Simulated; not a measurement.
I need a composite energy at a relaxed geometry of Al₂H₅N, SMILES [NH2][AlH][AlH2]. Use the program's Python interface. Settings (for the species named): PBE0, def2-SVP basis, multiplicity 1.

`al2h5n.xyz`
```text
8

N    -1.24600    0.67180   -1.24160
Al    0.15580    0.73470   -0.01510
Al    1.09300   -1.40340    0.78330
H    -2.01910    0.25720   -0.77560
H    -1.57220    1.70400   -1.42440
H     0.74510    2.14470    0.50520
H     2.36450   -1.38920    1.84100
H     0.57100   -2.77680    0.27140
```

The script, `composite_al2h5n.py`:
```python
from dataclasses import dataclass
import itertools

import dft as az
from ase.data import atomic_numbers, covalent_radii
import numpy as np


@dataclass(frozen=True)
class RunConfig:
    basis: str = "def2-SVP"
    xc: str = "pbe0"


settings = RunConfig()

al2h5n = az.Crystal.molecule_from_extxyz("al2h5n.xyz")

job = (
    al2h5n.calculation()
    .basis(gaussian=settings.basis)
    .functional(settings.xc)
)
symbols = [site.symbol for site in al2h5n.cartesian_sites]
start = np.array([site.position_ang for site in al2h5n.cartesian_sites], dtype=float)
data = job.relax(force_tolerance=0.01, max_steps=100).run(threads=1).report
end = np.array(data["positions_ang"])
radius = [covalent_radii[atomic_numbers[s]] for s in symbols]
span = lambda where, i, j: np.linalg.norm(where[i] - where[j])
bonded = [(i, j) for i, j in itertools.combinations(range(len(symbols)), 2) if min(span(start, i, j), span(end, i, j)) < 1.2 * (radius[i] + radius[j])]
print("pair        before    after (A)")
for i, j in bonded:
    print(f"{symbols[i]}{i}-{symbols[j]}{j}".ljust(10), f"{span(start, i, j):8.4f} {span(end, i, j):8.4f}")

minimum = az.Crystal.molecule()
for symbol, place in zip(symbols, end):
    minimum = minimum.atom(symbol, place.tolist())
at_minimum = minimum.calculation()
level = lambda method, basis: at_minimum.basis(gaussian=basis).correlation(method).run(threads=1).report
small, large, cluster = level("mp2", "cc-pVDZ"), level("mp2", "cc-pVTZ"), level("ccsd_t", "cc-pVDZ")
corr = lambda each: (each["free_energy_ev"] - each["reference_energy_ev"]) / 27.211386246
mp2_limit = (27 * corr(large) - 8 * corr(small)) / 19
pieces = {"HF / cc-pVTZ": large["reference_energy_ev"] / 27.211386246, "MP2 correlation, DZ-TZ limit": mp2_limit, "CCSD(T) - MP2 / cc-pVDZ": corr(cluster) - corr(small)}
for name, value in pieces.items():
    print(f"{name:32s} {value:14.6f} Ha")
print(f"{'sum':32s} {sum(pieces.values()):14.6f} Ha")
print("T1 diagnostic", round(cluster["correlation"]["coupled_cluster"]["t1_diagnostic"], 4))
```

```console
$ python composite_al2h5n.py
pair        before    after (A)
N0-Al1       1.8637   1.7805
N0-H3        0.9933   1.0138
N0-H4        1.0978   1.0154
Al1-Al2      2.4672   2.5899
Al1-H5       1.6143   1.5992
Al2-H6       1.6540   1.6018
Al2-H7       1.5559   1.6018
HF / cc-pVTZ                        -541.249965 Ha
MP2 correlation, DZ-TZ limit          -0.407604 Ha
CCSD(T) - MP2 / cc-pVDZ               -0.052692 Ha
sum                                 -541.710260 Ha
T1 diagnostic 0.0156
```

Reading the output:
- Total energies depend on the basis set; only differences at equal settings carry meaning.
- The sum leaves out core correlation, relativity, the Hartree-Fock basis error and zero-point energy; a DZ-TZ extrapolation is rough.
- Inner cores stay frozen, so this is valence correlation.
- For Al to Cl the sets with a tight d function, cc-pV(X+d)Z, are usual.
- Run time: 88 s on 1 thread of Arm Neoverse V2 (shared host), peak memory 0.35 GiB.
